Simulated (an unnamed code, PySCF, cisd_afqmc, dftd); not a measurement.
Species: CHF₃, charge 0, singlet. CHF3 (SMILES FC(F)F).
B3LYP-D3(BJ)/def2-TZVP minimum from the unnamed code:
```
C
F 1 1.3402
F 1 1.3402 2 108.50
F 1 1.3402 2 108.50 3 117.69
H 1 1.0903 2 110.43 4 121.16
```
Charge 0, spin multiplicity 1.

Quantity: enthalpy of formation at 298 K (by atomisation, with ideal-gas terms from PySCF's Hessian at B3LYP-D3(BJ)/def2-TZVP and the atoms' measured values of the G2/97 table; no spin-orbit terms), in kcal/mol. Open shells are spin-unrestricted; no spin-orbit coupling. Cores are frozen in correlated methods. Rows without X2C or -DK are non-relativistic. The Monte Carlo rows (phaseless AFQMC, CISD trial, step 0.005/hartree) carry one-sigma bars that omit the constraint's bias. Outlying blocks are dropped, and bars are widened where a walk drifts. Over all cases where full CI ran beside it in this data, AFQMC minus full CI had a median of +0.1 mEh and passed +0.4 mEh in a tenth of the cases. CBS(X,Y): correlation extrapolated as X^-3, Hartree-Fock from the larger set (Q,5: extrapolated as (X+1)exp(-9√X)). A bracket is a step between two methods taken in the basis named. Functionals run without relativity, which enters their misses. '+ core + X2C': CCSD(T) terms for core correlation (cc-pwCVTZ) and scalar relativity (cc-pVTZ-DK). Where a partner has so few electrons that a lower coupled-cluster level is exact, that level stands in.

Measured: -166.3 kcal/mol, -695.9 kJ/mol (Active Thermochemical Tables 1.112 (ions: stationary electron), as tabulated in the package chemicals); atomic spin-orbit terms, which the calculations lack, would raise the computed values.

```json
[
 {"level": "B3LYP-D3(BJ)/def2-TZVPD", "program": "unnamed code + dftd3", "enthalpy of formation at 298 K (kcal/mol)": "-162.9", "error against that value": "3.4"},
 {"level": "CCSD/cc-pVTZ", "program": "unnamed code", "enthalpy of formation at 298 K (kcal/mol)": "-144.8", "error against that value": "21.5"},
 {"level": "CCSD(T)/cc-pVTZ", "program": "unnamed code", "enthalpy of formation at 298 K (kcal/mol)": "-154.6", "error against that value": "11.7"},
 {"level": "CCSD(T)/CBS(cc-pVQZ,cc-pV5Z)", "program": "unnamed code", "enthalpy of formation at 298 K (kcal/mol)": "-167.7", "error against that value": "-1.4"},
 {"level": "CCSDT(Q)/cc-pVDZ", "program": "unnamed code", "enthalpy of formation at 298 K (kcal/mol)": "-126.2", "error against that value": "40.1"},
 {"level": "AFQMC/CISD/cc-pVQZ", "program": "cisd_afqmc", "enthalpy of formation at 298 K (kcal/mol)": "-163.6 ± 0.3", "error against that value": "2.7"},
 {"level": "CCSD(T)/CBS(cc-pVQZ,cc-pV5Z) + [AFQMC/CISD - CCSD(T)]/cc-pVQZ + core + X2C", "program": "unnamed code + cisd_afqmc", "enthalpy of formation at 298 K (kcal/mol)": "-169.5 ± 0.3", "error against that value": "-3.2"},
 {"level": "CCSD(T)/CBS(cc-pVQZ,cc-pV5Z) + [CCSDT(Q) - CCSD(T)]/cc-pVDZ + core + X2C", "program": "unnamed code", "enthalpy of formation at 298 K (kcal/mol)": "-168.9", "error against that value": "-2.6"}
]
```

The highest level lies far from the tabulated value, which was not checked at its source: another state or conformer, missing terms or a fault of the table are possible.
